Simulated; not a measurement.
# C2H3NO: rigid scan of one bond length, by script

How does the energy of C2H3NO change as one bond is stretched? Wanted for C2H3NO: a rigid scan of one bond length.

Computed with an electronic-structure code through its Python package. Level of theory: MP2/def2-SVP.

## 1. Starting point

Bond lengths: O1–C2 1.294 Å, C2–C3 1.314 Å, C2–N4 1.340 Å, C3–N4 1.305 Å, O1–H5 0.990 Å, C3–H6 1.083 Å, N4–H7 0.989 Å. Angles: O1–C2–C3 120.8°, O1–C2–N4 124.0°, C3–C2–N4 58.9°, C2–O1–H5 107.4°, C2–C3–N4 61.5°, C2–C3–H6 121.0°, N4–C3–H6 128.7°, C2–N4–C3 59.6°, C2–N4–H7 113.9°, C3–N4–H7 116.4°.

No structure file is read: the coordinates are typed or built in the script.

## 2. Script

scan_c2h3no.py reads:

```python
"""Stretching a bond of C2H3NO, the rest held rigid."""

from dataclasses import dataclass

import dft
import matplotlib.pyplot as plt
import numpy as np


@dataclass(frozen=True)
class Settings:
    basis_set: str = "def2-SVP"
    level: str = "mp2"


settings = Settings()

molecule = (
    dft.Crystal.molecule()
    .atom("O", (-0.704, 1.2683, -0.3109))
    .atom("C", (0.3054, 0.4622, -0.3852))
    .atom("C", (0.6895, -0.2346, 0.661))
    .atom("N", (0.2011, -0.8735, -0.3671))
    .atom("H", (-1.5258, 0.7165, -0.3276))
    .atom("H", (0.241, -0.0729, 1.6335))
    .atom("H", (0.8541, -1.3341, -0.9495))
)

symbols = [site.symbol for site in molecule.cartesian_sites]
start = np.array([site.position_ang for site in molecule.cartesian_sites])
axis = (start[5] - start[2]) / np.linalg.norm(start[5] - start[2])
moving = [5]
lengths, energies = [0.953, 0.996, 1.04, 1.083, 1.126, 1.17, 1.213, 1.278], []
for length in lengths:
    xyz = start.copy()
    xyz[moving] += (length - np.linalg.norm(start[5] - start[2])) * axis
    point = dft.Crystal.molecule()
    for symbol, place in zip(symbols, xyz):
        point = point.atom(symbol, place.tolist())
    job = point.calculation()
    job = job.basis(gaussian=settings.basis_set)
    job = job.correlation(settings.level)
    r = job.run().report
    energies.append(r["free_energy_ev"])
    print(f"r = {length:6.3f} A  E = {energies[-1]:.5f} eV  <S^2> = {abs(r['mean_field']['state']['spin_squared']):.3f}")

# quartic fit about the minimum
fit = np.polynomial.Polynomial.fit(lengths, np.array(energies) - min(energies), 4).convert()
roots = [r.real for r in fit.deriv().roots() if abs(r.imag) < 1e-9 and fit.deriv(2)(r.real) > 0]
r_e = min(roots, key=lambda r: abs(r - lengths[int(np.argmin(energies))]))
print(f"minimum of the fit at {r_e:.4f} A, force constant {fit.deriv(2)(r_e):.2f} eV/A^2")
plt.figure(figsize=(4.5, 3))
plt.plot(lengths, np.array(energies) - min(energies), "o-")
plt.xlabel("bond length (A)")
plt.ylabel("E - E(min) (eV)")
plt.tight_layout()
plt.savefig("scan.png", dpi=100)
```

## 3. What the engine is handed

The package turns the script's settings into the engine's input (first run):

```yaml
crystal:
  periodic: [false, false, false]
  atoms:
    - { symbol: O, position_ang: [-0.704, 1.2683, -0.3109] }
    - { symbol: C, position_ang: [0.3054, 0.4622, -0.3852] }
    - { symbol: C, position_ang: [0.6895, -0.2346, 0.661] }
    - { symbol: "N", position_ang: [0.2011, -0.8735, -0.3671] }
    - { symbol: H, position_ang: [-1.5258, 0.7165, -0.3276] }
    - { symbol: H, position_ang: [0.2948645562635683, -0.09232006409770122, 1.5167033869201334] }
    - { symbol: H, position_ang: [0.8541, -1.3341, -0.9495] }
basis:
  gaussian:
    orbitals: def2-SVP
correlation:
  method: mp2
```

## 4. Launch

Command:

```bash
$ python scan_c2h3no.py
```

Log:

```text
r =  0.953 A  E = -5632.43827 eV  <S^2> = 0.000
r =  0.996 A  E = -5632.69434 eV  <S^2> = 0.000
r =  1.040 A  E = -5632.83876 eV  <S^2> = 0.000
r =  1.083 A  E = -5632.88957 eV  <S^2> = 0.000
r =  1.126 A  E = -5632.87063 eV  <S^2> = 0.000
r =  1.170 A  E = -5632.79533 eV  <S^2> = 0.000
r =  1.213 A  E = -5632.67988 eV  <S^2> = 0.000
r =  1.278 A  E = -5632.44885 eV  <S^2> = 0.000
minimum of the fit at 1.0911 A, force constant 35.96 eV/A^2
```

Run time: 7.5 s. Hardware: 1 thread of Arm Neoverse V2, shared host; peak memory 0.22 GiB.

## 5. What changed from run to run

The engine's inputs for some of the other runs:

Run 4, against run 1:

```diff
@@ -9 +9 @@
-    - { symbol: H, position_ang: [0.2948645562635683, -0.09232006409770122, 1.5167033869201334] }
+    - { symbol: H, position_ang: [0.24103180947895533, -0.0729114684342187, 1.6334310262691547] }
```

Run 5, against run 1:

```diff
@@ -9 +9 @@
-    - { symbol: H, position_ang: [0.2948645562635683, -0.09232006409770122, 1.5167033869201334] }
+    - { symbol: H, position_ang: [0.22322559323481417, -0.06649170217629756, 1.6720409377461387] }
```

Run 8, against run 1:

```diff
@@ -9 +9 @@
-    - { symbol: H, position_ang: [0.2948645562635683, -0.09232006409770122, 1.5167033869201334] }
+    - { symbol: H, position_ang: [0.16028268930203593, -0.043798574938994896, 1.8085224852926869] }
```

## 6. The runs side by side

From the records of these 8 runs:

| run | distance (Å) | energy from run 4 (eV) | iterations in all | CPU time (s) |
| --- | --- | --- | --- | --- |
| 1 | 0.95 | 0.4513 | 26 | 0.81 |
| 2 | 1.00 | 0.1952 | 23 | 0.78 |
| 3 | 1.04 | 0.0508 | 23 | 0.79 |
| 4 | 1.08 | 0.0000 | 22 | 0.73 |
| 5 | 1.13 | 0.0189 | 22 | 0.75 |
| 6 | 1.17 | 0.0942 | 22 | 0.75 |
| 7 | 1.21 | 0.2097 | 22 | 0.74 |
| 8 | 1.28 | 0.4407 | 22 | 0.76 |

## 7. What came out

| quantity | value |
| --- | --- |
| bond length at the fit's minimum | 1.0911 Å |
| runs compared | 8 |
| range of energy | 0.451 eV |
| lowest point, distance (Å) | 1.08 |

**Reading.** The lowest point, at 1.08, lies inside the range. The ends stand 0.451 and 0.441 eV above it. The distance scanned is the script's pair 2, 5. Reading the output:
- The rest of the molecule is held rigid at a force-field or estimated start geometry, and the basis set is modest; single-reference methods fail as a bond breaks.
- The orbitals are restricted, so S² is zero by construction.
